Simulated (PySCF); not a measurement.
PySCF input:

```python
from pyscf import gto, scf, dft

mol = gto.M(
    atom='''
    Rb    0.00000000    0.00000000    0.00000000
    ''',
    basis='def2-tzvpd',
    ecp='def2-tzvp',
    charge=0,
    spin=1,
    symmetry='D2h',
    verbose=4,
)

mf = dft.UKS(mol, xc='m06l').density_fit(auxbasis='def2-universal-jkfit')
mf.grids.level = 4
mf.conv_tol = 1e-9
mf.max_cycle = 100
mf.max_memory = 1500
mf.kernel()
if not mf.converged:
    mf = mf.newton()
    mf.kernel(mf.make_rdm1())
mf.analyze()
```

Question: Which total energy does the run end on?

Answer: -24.07041 Eh (M06-L/def2-TZVPD).
